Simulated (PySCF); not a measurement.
The group X on formyl-X is varied. All species are isolated molecules in the gas phase. One relaxed conformer stands for each flexible species; it need not be the lowest. Strings in code marks are SMILES.

Calculation: PySCF 2.14.0 with PBE-D3(BJ)/def2-TZVP // B3LYP-D3(BJ)/def2-TZVP. 

A: X = amino (`C(=O)N`)
B: X = siloxy (`O(C=O)[SiH3]` (O–C–O–Si torsion 0°))
C: X = carbamoyl
D: X = isopropyl
E: X = ethyl
F: X = borono (`O=CB(O)O`)

**Question.** A design calls for the lowest HOMO–LUMO gap in this set. Which member fits?

**Answer.** C (2.56 eV); next is F (2.73 eV).
